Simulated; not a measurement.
## What each rung costs, and what it gives

The pair of OH⁻ (SMILES [OH-], atoms 1–2) and OCS (SMILES O=C=S, atoms 3–5), both closed shells, in one local arrangement (a lower one may exist), relaxed at PBE0-D4/def2-TZVPD:

O1  (0.379, 0.101, -1.002)
H2  (-0.514, -0.109, -1.307)
O3  (1.244, 0.285, 1.030)
C4  (0.249, 0.055, 0.378)
S5  (-1.358, -0.332, 0.901)
(Å)

Interaction energies are counterpoise-corrected; the time is that of the whole pair.

Program: an electronic-structure code. Basis: as named in each row. Cores are frozen in the correlated methods. B3LYP uses VWN-RPA correlation. Extrapolation: Hartree–Fock as exp(−7.88 √X), correlation as X^−2.97.

Times are rough, for one single point on 2 threads of a shared host (Arm Neoverse V1).

The estimate by CCSD(T) at an estimated basis limit (MP2 extrapolated from triple and quadruple zeta, plus CCSD(T) − MP2 in triple zeta) is -103.06 kcal/mol.

```csv
method,basis,time (s),interaction energy (kcal/mol),method less estimate
PBE-D4,def2-TZVPPD,2,-98.98,4.08
revPBE-D4,def2-TZVPPD,2,-95.78,7.28
BLYP-D4,def2-TZVPPD,2,-89.89,13.17
PBE0-D4,def2-TZVPPD,3,-112.28,-9.23
B3LYP-D4,def2-TZVPPD,3,-102.37,0.69
HSE06-D4,def2-TZVPPD,3,-112.17,-9.12
r2SCAN-D4,def2-TZVPPD,4,-106.70,-3.65
B2PLYP,def2-TZVPPD,5,-97.50,5.56
wB97X-V,def2-TZVPPD,7,-111.64,-8.58
B97M-V,def2-TZVPPD,8,-105.74,-2.68
wB97M-V,def2-TZVPPD,8,-108.51,-5.46
MP2,def2-QZVPPD,12,-98.67,4.39
CCSD(T),def2-TZVPPD,57,-97.83,5.22
```

T1 diagnostic: at most 0.027. The restricted Hartree–Fock reference is unstable towards an unrestricted one at one or more of these structures.
